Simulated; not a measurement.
## Molecular dynamics of C$_{2}$H$_{4}$N, charge +1

The input (input.yaml):

```yaml
crystal:
  periodic: [false, false, false]
  atoms:
    - { symbol: C, position_ang: [-0.554922, 0.630173, -0.411292] }
    - { symbol: C, position_ang: [0.298807, -0.33936, 0.221449] }
    - { symbol: "N", position_ang: [0.980082, -1.113045, 0.726515] }
    - { symbol: H, position_ang: [-0.112911, 1.634371, -0.291062] }
    - { symbol: H, position_ang: [-1.55057, 0.600251, 0.064132] }
    - { symbol: H, position_ang: [-0.645163, 0.387105, -1.484143] }
    - { symbol: H, position_ang: [1.584687, -1.799506, 1.174401] }
total_charge: 1
basis:
  gaussian: { orbitals: def2-SVP }
hamiltonian:
  xc: b3lyp
  dispersion: d4
md:
  timestep: 0.5
  n_steps: 150
  ensemble: nve
  temperature: 100.0
  initial_velocities: maxwell_boltzmann
  seed: 645002
```

Launched with:

```bash
$ dft run input.yaml --threads 1 --pin off --max-ram 2048MiB --backend cpu --events-out ev --progress --plain --runs-dir out
```

It starts from a relaxed structure.

Output, in part (one step line in 2, the closing report, with atoms numbered from 0):

```
md step     0: t =     0.00 fs  T =   100.0 K  F+E_penalty+E_count = -3618.34882761 eV  E_kin = 0.064630 eV  conserved = -3618.28419761 eV  (22 SCF iters)
md step     2: t =     1.00 fs  T =    85.5 K  F+E_penalty+E_count = -3618.33925493 eV  E_kin = 0.055277 eV  conserved = -3618.28397797 eV  (24 SCF iters)
md step     4: t =     2.00 fs  T =    59.6 K  F+E_penalty+E_count = -3618.32219580 eV  E_kin = 0.038526 eV  conserved = -3618.28366986 eV  (24 SCF iters)
md step     6: t =     3.00 fs  T =    49.1 K  F+E_penalty+E_count = -3618.31535813 eV  E_kin = 0.031715 eV  conserved = -3618.28364310 eV  (21 SCF iters)
md step     8: t =     4.00 fs  T =    56.6 K  F+E_penalty+E_count = -3618.32045310 eV  E_kin = 0.036555 eV  conserved = -3618.28389832 eV  (24 SCF iters)
md step    10: t =     5.00 fs  T =    60.3 K  F+E_penalty+E_count = -3618.32304317 eV  E_kin = 0.038955 eV  conserved = -3618.28408776 eV  (24 SCF iters)
md step    12: t =     6.00 fs  T =    44.8 K  F+E_penalty+E_count = -3618.31285856 eV  E_kin = 0.028934 eV  conserved = -3618.28392473 eV  (24 SCF iters)
md step    14: t =     7.00 fs  T =    24.2 K  F+E_penalty+E_count = -3618.29927469 eV  E_kin = 0.015620 eV  conserved = -3618.28365481 eV  (22 SCF iters)
md step    16: t =     8.00 fs  T =    21.1 K  F+E_penalty+E_count = -3618.29733610 eV  E_kin = 0.013643 eV  conserved = -3618.28369343 eV  (22 SCF iters)
md step    18: t =     9.00 fs  T =    33.1 K  F+E_penalty+E_count = -3618.30532243 eV  E_kin = 0.021403 eV  conserved = -3618.28391895 eV  (23 SCF iters)
md step    20: t =    10.00 fs  T =    41.2 K  F+E_penalty+E_count = -3618.31058282 eV  E_kin = 0.026601 eV  conserved = -3618.28398230 eV  (24 SCF iters)
md step    22: t =    11.00 fs  T =    38.8 K  F+E_penalty+E_count = -3618.30892357 eV  E_kin = 0.025070 eV  conserved = -3618.28385405 eV  (24 SCF iters)
md step    24: t =    12.00 fs  T =    36.2 K  F+E_penalty+E_count = -3618.30712287 eV  E_kin = 0.023366 eV  conserved = -3618.28375690 eV  (22 SCF iters)
md step    26: t =    13.00 fs  T =    41.3 K  F+E_penalty+E_count = -3618.31054281 eV  E_kin = 0.026718 eV  conserved = -3618.28382490 eV  (24 SCF iters)
md step    28: t =    14.00 fs  T =    49.0 K  F+E_penalty+E_count = -3618.31560353 eV  E_kin = 0.031681 eV  conserved = -3618.28392234 eV  (24 SCF iters)
md step    30: t =    15.00 fs  T =    51.7 K  F+E_penalty+E_count = -3618.31728938 eV  E_kin = 0.033417 eV  conserved = -3618.28387251 eV  (24 SCF iters)
md step    32: t =    16.00 fs  T =    53.1 K  F+E_penalty+E_count = -3618.31814957 eV  E_kin = 0.034331 eV  conserved = -3618.28381855 eV  (24 SCF iters)
md step    34: t =    17.00 fs  T =    57.1 K  F+E_penalty+E_count = -3618.32081416 eV  E_kin = 0.036898 eV  conserved = -3618.28391574 eV  (24 SCF iters)
md step    36: t =    18.00 fs  T =    56.6 K  F+E_penalty+E_count = -3618.32053882 eV  E_kin = 0.036600 eV  conserved = -3618.28393851 eV  (24 SCF iters)
md step    38: t =    19.00 fs  T =    50.3 K  F+E_penalty+E_count = -3618.31628321 eV  E_kin = 0.032482 eV  conserved = -3618.28380126 eV  (23 SCF iters)
md step    40: t =    20.00 fs  T =    48.9 K  F+E_penalty+E_count = -3618.31531455 eV  E_kin = 0.031574 eV  conserved = -3618.28374077 eV  (25 SCF iters)
md step    42: t =    21.00 fs  T =    57.4 K  F+E_penalty+E_count = -3618.32097503 eV  E_kin = 0.037118 eV  conserved = -3618.28385653 eV  (24 SCF iters)
md step    44: t =    22.00 fs  T =    65.8 K  F+E_penalty+E_count = -3618.32655821 eV  E_kin = 0.042546 eV  conserved = -3618.28401178 eV  (24 SCF iters)
md step    46: t =    23.00 fs  T =    60.5 K  F+E_penalty+E_count = -3618.32310226 eV  E_kin = 0.039097 eV  conserved = -3618.28400482 eV  (24 SCF iters)
md step    48: t =    24.00 fs  T =    43.1 K  F+E_penalty+E_count = -3618.31160681 eV  E_kin = 0.027841 eV  conserved = -3618.28376601 eV  (24 SCF iters)
md step    50: t =    25.00 fs  T =    34.3 K  F+E_penalty+E_count = -3618.30579862 eV  E_kin = 0.022187 eV  conserved = -3618.28361139 eV  (21 SCF iters)
md step    52: t =    26.00 fs  T =    46.3 K  F+E_penalty+E_count = -3618.31375109 eV  E_kin = 0.029903 eV  conserved = -3618.28384794 eV  (24 SCF iters)
md step    54: t =    27.00 fs  T =    59.3 K  F+E_penalty+E_count = -3618.32241358 eV  E_kin = 0.038301 eV  conserved = -3618.28411229 eV  (24 SCF iters)
md step    56: t =    28.00 fs  T =    51.4 K  F+E_penalty+E_count = -3618.31721226 eV  E_kin = 0.033229 eV  conserved = -3618.28398332 eV  (24 SCF iters)
md step    58: t =    29.00 fs  T =    33.3 K  F+E_penalty+E_count = -3618.30517774 eV  E_kin = 0.021512 eV  conserved = -3618.28366558 eV  (23 SCF iters)
md step    60: t =    30.00 fs  T =    31.9 K  F+E_penalty+E_count = -3618.30422821 eV  E_kin = 0.020622 eV  conserved = -3618.28360637 eV  (21 SCF iters)
md step    62: t =    31.00 fs  T =    52.4 K  F+E_penalty+E_count = -3618.31772710 eV  E_kin = 0.033840 eV  conserved = -3618.28388672 eV  (24 SCF iters)
md step    64: t =    32.00 fs  T =    70.7 K  F+E_penalty+E_count = -3618.32981803 eV  E_kin = 0.045696 eV  conserved = -3618.28412220 eV  (24 SCF iters)
md step    66: t =    33.00 fs  T =    67.2 K  F+E_penalty+E_count = -3618.32738187 eV  E_kin = 0.043408 eV  conserved = -3618.28397433 eV  (24 SCF iters)
md step    68: t =    34.00 fs  T =    54.0 K  F+E_penalty+E_count = -3618.31859938 eV  E_kin = 0.034910 eV  conserved = -3618.28368976 eV  (24 SCF iters)
md step    70: t =    35.00 fs  T =    54.6 K  F+E_penalty+E_count = -3618.31899365 eV  E_kin = 0.035256 eV  conserved = -3618.28373755 eV  (21 SCF iters)
md step    72: t =    36.00 fs  T =    65.5 K  F+E_penalty+E_count = -3618.32628942 eV  E_kin = 0.042305 eV  conserved = -3618.28398460 eV  (24 SCF iters)
md step    74: t =    37.00 fs  T =    66.1 K  F+E_penalty+E_count = -3618.32676632 eV  E_kin = 0.042737 eV  conserved = -3618.28402899 eV  (24 SCF iters)
md step    76: t =    38.00 fs  T =    51.7 K  F+E_penalty+E_count = -3618.31727816 eV  E_kin = 0.033411 eV  conserved = -3618.28386678 eV  (24 SCF iters)
md step    78: t =    39.00 fs  T =    35.9 K  F+E_penalty+E_count = -3618.30691712 eV  E_kin = 0.023187 eV  conserved = -3618.28373019 eV  (24 SCF iters)
md step    80: t =    40.00 fs  T =    30.9 K  F+E_penalty+E_count = -3618.30373935 eV  E_kin = 0.019972 eV  conserved = -3618.28376737 eV  (22 SCF iters)
md step    82: t =    41.00 fs  T =    33.8 K  F+E_penalty+E_count = -3618.30578119 eV  E_kin = 0.021874 eV  conserved = -3618.28390719 eV  (25 SCF iters)
md step    84: t =    42.00 fs  T =    33.5 K  F+E_penalty+E_count = -3618.30557932 eV  E_kin = 0.021667 eV  conserved = -3618.28391223 eV  (25 SCF iters)
md step    86: t =    43.00 fs  T =    29.8 K  F+E_penalty+E_count = -3618.30302675 eV  E_kin = 0.019247 eV  conserved = -3618.28378008 eV  (22 SCF iters)
md step    88: t =    44.00 fs  T =    32.7 K  F+E_penalty+E_count = -3618.30490531 eV  E_kin = 0.021116 eV  conserved = -3618.28378910 eV  (22 SCF iters)
md step    90: t =    45.00 fs  T =    41.5 K  F+E_penalty+E_count = -3618.31074747 eV  E_kin = 0.026841 eV  conserved = -3618.28390601 eV  (24 SCF iters)
md step    92: t =    46.00 fs  T =    47.1 K  F+E_penalty+E_count = -3618.31432310 eV  E_kin = 0.030432 eV  conserved = -3618.28389082 eV  (24 SCF iters)
md step    94: t =    47.00 fs  T =    50.0 K  F+E_penalty+E_count = -3618.31612974 eV  E_kin = 0.032340 eV  conserved = -3618.28378971 eV  (25 SCF iters)
md step    96: t =    48.00 fs  T =    58.3 K  F+E_penalty+E_count = -3618.32148835 eV  E_kin = 0.037691 eV  conserved = -3618.28379710 eV  (25 SCF iters)
md step    98: t =    49.00 fs  T =    71.0 K  F+E_penalty+E_count = -3618.32980443 eV  E_kin = 0.045866 eV  conserved = -3618.28393818 eV  (24 SCF iters)
md step   100: t =    50.00 fs  T =    76.0 K  F+E_penalty+E_count = -3618.33314166 eV  E_kin = 0.049120 eV  conserved = -3618.28402118 eV  (24 SCF iters)
md step   102: t =    51.00 fs  T =    67.2 K  F+E_penalty+E_count = -3618.32730682 eV  E_kin = 0.043430 eV  conserved = -3618.28387725 eV  (24 SCF iters)
md step   104: t =    52.00 fs  T =    57.2 K  F+E_penalty+E_count = -3618.32068212 eV  E_kin = 0.036989 eV  conserved = -3618.28369340 eV  (24 SCF iters)
md step   106: t =    53.00 fs  T =    60.9 K  F+E_penalty+E_count = -3618.32314445 eV  E_kin = 0.039342 eV  conserved = -3618.28380239 eV  (24 SCF iters)
md step   108: t =    54.00 fs  T =    69.2 K  F+E_penalty+E_count = -3618.32877265 eV  E_kin = 0.044749 eV  conserved = -3618.28402344 eV  (24 SCF iters)
md step   110: t =    55.00 fs  T =    64.2 K  F+E_penalty+E_count = -3618.32547904 eV  E_kin = 0.041501 eV  conserved = -3618.28397840 eV  (24 SCF iters)
md step   112: t =    56.00 fs  T =    48.8 K  F+E_penalty+E_count = -3618.31531843 eV  E_kin = 0.031555 eV  conserved = -3618.28376347 eV  (24 SCF iters)
md step   114: t =    57.00 fs  T =    41.1 K  F+E_penalty+E_count = -3618.31027050 eV  E_kin = 0.026583 eV  conserved = -3618.28368713 eV  (22 SCF iters)
md step   116: t =    58.00 fs  T =    47.8 K  F+E_penalty+E_count = -3618.31473326 eV  E_kin = 0.030892 eV  conserved = -3618.28384108 eV  (24 SCF iters)
md step   118: t =    59.00 fs  T =    55.4 K  F+E_penalty+E_count = -3618.31983402 eV  E_kin = 0.035804 eV  conserved = -3618.28403008 eV  (24 SCF iters)
md step   120: t =    60.00 fs  T =    48.3 K  F+E_penalty+E_count = -3618.31517183 eV  E_kin = 0.031206 eV  conserved = -3618.28396625 eV  (24 SCF iters)
md step   122: t =    61.00 fs  T =    32.7 K  F+E_penalty+E_count = -3618.30483689 eV  E_kin = 0.021128 eV  conserved = -3618.28370892 eV  (24 SCF iters)
md step   124: t =    62.00 fs  T =    29.7 K  F+E_penalty+E_count = -3618.30291673 eV  E_kin = 0.019219 eV  conserved = -3618.28369756 eV  (23 SCF iters)
md step   126: t =    63.00 fs  T =    40.3 K  F+E_penalty+E_count = -3618.31000579 eV  E_kin = 0.026049 eV  conserved = -3618.28395702 eV  (24 SCF iters)
md step   128: t =    64.00 fs  T =    43.4 K  F+E_penalty+E_count = -3618.31209870 eV  E_kin = 0.028071 eV  conserved = -3618.28402781 eV  (24 SCF iters)
md step   130: t =    65.00 fs  T =    32.8 K  F+E_penalty+E_count = -3618.30497932 eV  E_kin = 0.021167 eV  conserved = -3618.28381258 eV  (24 SCF iters)
md step   132: t =    66.00 fs  T =    25.8 K  F+E_penalty+E_count = -3618.30033186 eV  E_kin = 0.016676 eV  conserved = -3618.28365593 eV  (21 SCF iters)
md step   134: t =    67.00 fs  T =    35.9 K  F+E_penalty+E_count = -3618.30694938 eV  E_kin = 0.023173 eV  conserved = -3618.28377625 eV  (22 SCF iters)
md step   136: t =    68.00 fs  T =    52.8 K  F+E_penalty+E_count = -3618.31809467 eV  E_kin = 0.034100 eV  conserved = -3618.28399423 eV  (24 SCF iters)
md step   138: t =    69.00 fs  T =    58.3 K  F+E_penalty+E_count = -3618.32165767 eV  E_kin = 0.037671 eV  conserved = -3618.28398671 eV  (24 SCF iters)
md step   140: t =    70.00 fs  T =    53.1 K  F+E_penalty+E_count = -3618.31811493 eV  E_kin = 0.034333 eV  conserved = -3618.28378237 eV  (26 SCF iters)
md step   142: t =    71.00 fs  T =    53.7 K  F+E_penalty+E_count = -3618.31846845 eV  E_kin = 0.034713 eV  conserved = -3618.28375573 eV  (22 SCF iters)
md step   144: t =    72.00 fs  T =    62.6 K  F+E_penalty+E_count = -3618.32438099 eV  E_kin = 0.040452 eV  conserved = -3618.28392910 eV  (24 SCF iters)
md step   146: t =    73.00 fs  T =    65.8 K  F+E_penalty+E_count = -3618.32652370 eV  E_kin = 0.042536 eV  conserved = -3618.28398721 eV  (24 SCF iters)
md step   148: t =    74.00 fs  T =    57.9 K  F+E_penalty+E_count = -3618.32126934 eV  E_kin = 0.037397 eV  conserved = -3618.28387263 eV  (24 SCF iters)
md step   150: t =    75.00 fs  T =    48.4 K  F+E_penalty+E_count = -3618.31502085 eV  E_kin = 0.031267 eV  conserved = -3618.28375345 eV  (23 SCF iters)
Total energy: -3618.31520321 eV, -132.9706311359 hartree
Atom 0 at    -0.553495     0.640768    -0.419717 Å, force     0.289063    -0.494615     0.157183 eV/Å
Atom 1 at     0.284992    -0.350614     0.230474 Å, force     0.353672     0.205727    -0.236118 eV/Å
Atom 2 at     0.988054    -1.112062     0.730813 Å, force     0.283811    -0.510632     0.186986 eV/Å
Atom 3 at    -0.121315     1.643135    -0.314365 Å, force     0.145838     0.150227     0.184338 eV/Å
Atom 4 at    -1.531239     0.588166     0.058476 Å, force    -0.492408     0.140087     0.149819 eV/Å
Atom 5 at    -0.656783     0.414687    -1.490377 Å, force     0.042324    -0.188917    -0.112962 eV/Å
Atom 6 at     1.622213    -1.829577     1.142710 Å, force    -0.622300     0.698123    -0.329245 eV/Å
Dipole moment:     0.148399    -0.172265     0.089076 e Å
```

The run went to its last step. The conserved energy stayed within 0.088 meV per atom of its start (net change 0.064 meV per atom), so the integration is sound. The temperature averaged 0.49 of the 100 K drawn at the start: a run that starts near a minimum puts about half its kinetic energy into the potential. A run of 0.075 ps of so small a system gives no equilibrium averages. Limits of this set-up: the dipole of an ion depends on the origin.

The same pairs are bonded in the first frame and the last. Pairs count as bonded within 1.25 times the sum of covalent radii (0.12 Å more for H–H).

Last frame:

```xyz
7
Properties=species:S:1:pos:R:3
C -0.553 0.641 -0.420
C 0.285 -0.351 0.231
N 0.988 -1.112 0.731
H -0.121 1.643 -0.314
H -1.531 0.588 0.059
H -0.657 0.415 -1.490
H 1.622 -1.830 1.143
```

Run time: 2.6 min on 1 CPU thread of a shared host.
